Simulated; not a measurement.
Start from `C#CS(C)=O` and change one atom or group to get `CS(C)=O`.

PBE0-D4/def2-TZVP geometries, multiplicity 1.

```csv
property,`C#CS(C)=O`
HOMO energy (PBE0/def2-TZVPP) / eV,-7.08
size of the dipole moment (PBE/def2-TZVPP) / D,3.47
size of the dipole moment (B3LYP/def2-TZVPP) / D,3.72
LUMO energy (B3LYP/def2-TZVPP) / eV,-0.99
LUMO energy (PBE/def2-TZVPP) / eV,-1.76
HOMO–LUMO gap (ωB97M-V/def2-TZVPP) / eV,10.68
```

Q: What does the change do to each property? (Estimate.)

A: The calculation gave: 
| property | `CS(C)=O` | shift |
| --- | --- | --- |
| HOMO energy (PBE0/def2-TZVPP) / eV | -6.64 | 0.44 |
| size of the dipole moment (PBE/def2-TZVPP) / D | 3.69 | 0.22 |
| size of the dipole moment (B3LYP/def2-TZVPP) / D | 3.93 | 0.21 |
| LUMO energy (B3LYP/def2-TZVPP) / eV | 0.73 | 1.72 |
| LUMO energy (PBE/def2-TZVPP) / eV | 0.05 | 1.81 |
| HOMO–LUMO gap (ωB97M-V/def2-TZVPP) / eV | 11.46 | 0.78 |

With PBE0 the HOMO rises by 0.44 eV and the LUMO rises by 1.81 eV, so the gap widens by about 1.37 eV. PBE moves the HOMO by 0.45 eV and ωB97M-V by 0.39 eV. The zero-point energy changes by 48.2 kJ/mol with +3 modes. Dipoles are sizes alone; their direction can turn.

B3LYP here is the variant with VWN-RPA as its local correlation; programs differ in this.

Positive LUMOs are unbound, so they and the gaps depend on the basis.

Wall-clock times of runs on species here (9 to 10 atoms): PBE0-D4/def2-TZVPP single point (2 runs), 1.8 to 3.4 s each; B97M-V/def2-TZVPP single point (2 runs), 6.5 s each; PBE0-D4/def2-TZVP relaxation (2 runs), 13 to 36 s each; PBE0-D4/def2-TZVP vibrational analysis (2 runs), 77 s to 2.1 min each. They ran on 2 to 4 threads of Arm Neoverse V1 (where recorded). Some hosts were shared, so the times are rough. The program was a development build.
